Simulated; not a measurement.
# NH+ (SMILES [NH+]): levels of theory compared

Wanted: a comparison of 6 runs (UB2PLYP/3-21G, UPBE/3-21G, U-wB97M-V/6-311G**, UB3LYP/6-311G**, UCCSDTQ/3-21G, UBCCD(T)/6-311G**) of NH+. 

The results are computed with an electronic-structure code.

8 further runs of the same task are left out: 2 that didn't finish, 6 set aside as unsound or not needed.

### 1 The structure to begin with

NH+: 2 atoms, total charge +1, spin state doublet. SMILES: `[NH+]`. The H2–N1 distance was set to 1.366 Å, away from the relaxed value.

Bond lengths: N1–H2 1.366 Å.

### 2 A single-point energy at UB2PLYP/3-21G (run 1)

Input file job.yaml:

```yaml
crystal:
  periodic: [false, false, false]
  atoms:
    - {symbol: N, position_ang: [0.000000, 0.000000, -0.273150]}
    - {symbol: H, position_ang: [0.000000, 0.000000, 1.092650]}
basis:
  gaussian:
    orbitals: 3-21G.json
correlation:
  frozen_orbitals: {H: 0, "N": 1}
magnetization:
  spin_polarized: true
  initial_magnetization: 1
accuracy: high
hamiltonian:
  xc: {name: B2PLYP}
total_charge: 1
```

The basis set 3-21G is read from a file made from the Basis Set Exchange's data (not shown).

Started as:

```sh
$ dft run job.yaml --threads 1 --pin off --max-ram 2610MiB --events-out events.jsonl --progress --plain --runs-dir runs
```

Standard output:

```text
Warning: RAYON_NUM_THREADS=1 ignored (pool sized by the plan → 1); use --threads N
Functional definition: B2PLYP
  name "B2PLYP"
  parameter a = 0.53
  parameter c = 0.27
  exchange = (1 - a)*b88_x + a*exact_x
  correlation = (1 - c)*lyp_c + c*(mp2_os + mp2_ss)
208 factors; integrals over basis functions are off by at most 2.7e-9 eV
mean field evaluation 1: about -1477.5920 eV, gradient 1.1e1 eV
mean field evaluation 2: about -1477.5880 eV, gradient 1.1e1 eV
mean field evaluation 4: about -1478.2415 eV, gradient 4.1e-1 eV
mean field evaluation 8: about -1478.2459 eV, gradient 2.6e-2 eV
mean field evaluation 16: about -1478.2460 eV, gradient 3.9e-6 eV
mean field evaluation 32: about -1478.3823 eV, gradient 2.6e-8 eV
mean field -1478.38230603 eV, -54.3295476631 hartree, gradient 7.5e-8 eV, S^2 1.188604; 3 other end points of the search recorded, 0 dependent functions left out
1 core orbitals not correlated: weight in the atoms' cores, before any rotation towards them, 1.000 or more for the frozen orbitals, at most 0.000 for the correlated occupied ones
reference -1478.38231515 eV, -54.3295479982 hartree; 3, 2 occupied and 7, 8 virtual orbitals, 208 factors
second order -1.70699256 eV of doubles, -0.00000000 eV of singles
Total energy: -1478.84320314 eV, -54.3464853195 hartree
```

It took 1 s on 1 thread of Arm Neoverse V1, shared host.

### 3 A single-point energy at UPBE/3-21G (run 2)

Input file in.yaml:

```yaml
basis:
  gaussian:
    orbitals: 3-21G.json
crystal:
  periodic: [false, false, false]
  atoms:
    - {symbol: N, position_ang: [0.000000, 0.000000, -0.273150]}
    - {symbol: H, position_ang: [0.000000, 0.000000, 1.092650]}
total_charge: 1
magnetization:
  spin_polarized: true
  initial_magnetization: 1
hamiltonian:
  xc: pbe
accuracy: high
```

The basis set 3-21G is read from a file made from the Basis Set Exchange's data (not shown).

Started as:

```sh
$ dft run in.yaml --threads 1 --pin off --max-ram 2610MiB --events-out events.jsonl --progress --plain --runs-dir runs
```

Standard output:

```text
Warning: RAYON_NUM_THREADS=1 ignored (pool sized by the plan → 1); use --threads N
Functional definition: PBE
  name "PBE"
  parameter kappa = 0.804
  parameter beta = 0.06672455060314922
  exchange = pbe_x(kappa = kappa, mu = beta*pi^2/3)
  correlation = pbe_c(beta = beta)
208 factors; integrals over basis functions are off by at most 2.7e-9 eV
mean field evaluation 1: about -1476.0403 eV, gradient 2.1e1 eV
mean field evaluation 2: about -1472.6738 eV, gradient 3.0e1 eV
mean field evaluation 4: about -1478.4413 eV, gradient 3.8e-1 eV
mean field evaluation 8: about -1478.4364 eV, gradient 1.4e-2 eV
mean field evaluation 16: about -1478.4364 eV, gradient 7.4e-7 eV
mean field evaluation 32: about -1478.5664 eV, gradient 1.5e-8 eV
mean field evaluation 64: about -1477.7311 eV, gradient 8.0e-1 eV
mean field -1478.56644538 eV, -54.3363146595 hartree, gradient 6.7e-8 eV, S^2 1.176368; 9 other end points of the search recorded, 0 dependent functions left out
reference -1478.56644627 eV, -54.3363146922 hartree; 4, 3 occupied and 7, 8 virtual orbitals, 208 factors
Total energy: -1478.56644627 eV, -54.3363146922 hartree
```

Run time: 1.4 s. Hardware: 1 thread of Arm Neoverse V1, shared host.

Runs 3 to 5 aren't shown in full; the table further down has their settings and results.

### 4 A single-point energy at UBCCD(T)/6-311G(d,p) (run 6)

Input file molecule.yaml:

```yaml
crystal:
  periodic: [false, false, false]
  atoms:
    - {symbol: N, position_ang: [0.000000, 0.000000, -0.273150]}
    - {symbol: H, position_ang: [0.000000, 0.000000, 1.092650]}
basis:
  gaussian:
    orbitals: 6-311G_st__st_.json
correlation:
  method: bccd_t
  frozen_orbitals: {H: 0, "N": 1}
magnetization:
  spin_polarized: true
  initial_magnetization: 1
accuracy: high
scf:
  omitted_lower_state_checks: [cluster_reference, increment]
total_charge: 1
```

The basis set 6-311G** is read from a file made from the Basis Set Exchange's data (not shown).

Started as:

```sh
$ dft run molecule.yaml --threads 1 --pin off --max-ram 2610MiB --events-out events.jsonl --progress --plain --runs-dir runs
```

Standard output:

```text
Warning: RAYON_NUM_THREADS=1 ignored (pool sized by the plan → 1); use --threads N
[... 16 lines left out ...]
1 core orbitals not correlated: weight in the atoms' cores, before any rotation towards them, 1.000 or more for the frozen orbitals, at most 0.000 for the correlated occupied ones
[... 50 lines left out ...]
Total energy: -1485.66382408 eV, -54.5971385160 hartree
Checks for a lower state left out: cluster_reference, increment
```

It took 0.74 s on 1 thread of Arm Neoverse V1, shared host.

### 5 Overview of the runs

```
run               level  frozen core orbitals  energy (Eh)   ⟨S²⟩  wall time
  1       UB2PLYP/3-21G                     1   -54.346485  1.189        1 s
  2          UPBE/3-21G                     –   -54.336315  1.176      1.4 s
  3  U-wB97M-V/6-311G**                     –   -54.693667  0.819       14 s
  4     UB3LYP/6-311G**                     –   -54.714462  1.129      1.3 s
  5       UCCSDTQ/3-21G                     1   -54.240914  1.296      6.3 s
  6   UBCCD(T)/6-311G**                     1   -54.597139  1.335     0.74 s
```

### 6 What came out

| quantity | value |
| --- | --- |
| run 6: total energy | -54.59714 Eh |
| run 6: correlation energy (1 core orbital frozen) | -119.5 mEh |
| run 6: (T) correction | -2.75 mEh |
| run 6: ⟨S²⟩ of the reference determinant | 1.335 |

What this shows: Totals of different functionals can't be ranked against each other. Spin contamination of the reference: run 6 ⟨S²⟩ = 1.33, run 5 ⟨S²⟩ = 1.30, run 1 ⟨S²⟩ = 1.19, run 2 ⟨S²⟩ = 1.18, run 4 ⟨S²⟩ = 1.13. All runs together took 25 s, the longest 14 s.
